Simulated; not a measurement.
The input, for the program:

```yaml
crystal:
  periodic: [false, false, false]
  atoms:
    - {symbol: F, position_ang: [0.095787, -0.277217, 1.340455]}
    - {symbol: Si, position_ang: [-0.069087, 0.393609, -0.089595]}
    - {symbol: O, position_ang: [0.007534, -0.361765, -1.434441]}
basis:
  gaussian: {orbitals: cc-pVDZ}
magnetization: {spin_polarized: false, initial_magnetization: 1}
correlation: {method: sc_nevpt2, electrons: outside_noble_gas, active_space: {window: {electrons: 3, orbitals: 3}, states: [{multiplicity: 2, weights: [0]}]}}
```

```sh
$ dft run in.yaml --threads 1 --pin off --events-out ev --progress --plain --max-ram 2393MiB
```

(1) What does the program do with this input?

## Answers

(1) Refused. The input was made wrong on purpose (impossible set of states or weights), so the run isn't a sound calculation of what was asked.
```
Error: set 0 asks for 1 states and needs as many positive weights; it has [0.0]
```

The run behind this (3 atoms in its input) lasted 0.03 s of wall time on one thread of Arm Neoverse V1. The host was shared, and the program was a development build.
